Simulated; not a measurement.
Molecule: C2H5O2, net charge 1, singlet state. It need not be the lowest isomer of its formula. 
Structure (B3LYP-D3(BJ)/def2-TZVP minimum search):
```xyz
9

C     -0.0489     0.0282     0.0103
O      0.0907     1.2731    -0.2774
O     -1.2315    -0.3731     0.2668
H     -1.9113     0.3294     0.2057
C      1.0544    -0.9470     0.0370
H      1.9333    -0.5188     0.5220
H      0.7422    -1.8592     0.5382
H      1.3220    -1.1849    -0.9995
H      1.0067     1.5460    -0.4657
```
Charge +1, spin multiplicity 1.

Total electronic energies in hartree. Valence correlation only, unless marked. Spin-orbit coupling is left out. Non-relativistic. CBS(X,Y): correlation extrapolated as X^-3; Hartree-Fock from the larger set. The bracket is a focal-point correction in the basis named.

```
level                                                     program  energy (Eh)
-------------------------------------------------  --------------  -----------
RI-HF/cc-pVTZ                                             unnamed   -228.22549
revPBE-D4/def2-TZVPD                              unnamed + dftd4            …
r2SCAN-D4/def2-TZVPD                              unnamed + dftd4            …
PBE0/def2-QZVPP                                           unnamed   -229.26152
B2GP-PLYP-D4/def2-TZVPD                           unnamed + dftd4            …
RI-MP2/cc-pVTZ                                            unnamed   -229.01406
RI-MP2/CBS(cc-pVTZ,cc-pVQZ)                               unnamed    -229.1288
CCSD/6-31G*                                               unnamed   -228.75078
RI-MP2/CBS(cc-pVTZ,cc-pVQZ)+[CCSD(T)-MP2]/cc-pVTZ         unnamed    -229.1817
```

**Question.** What belongs in the gaps?

**Answer.** 
- revPBE-D4/def2-TZVPD, energy (Eh): -229.44728
- r2SCAN-D4/def2-TZVPD, energy (Eh): -229.38140
- B2GP-PLYP-D4/def2-TZVPD, energy (Eh): -229.28549
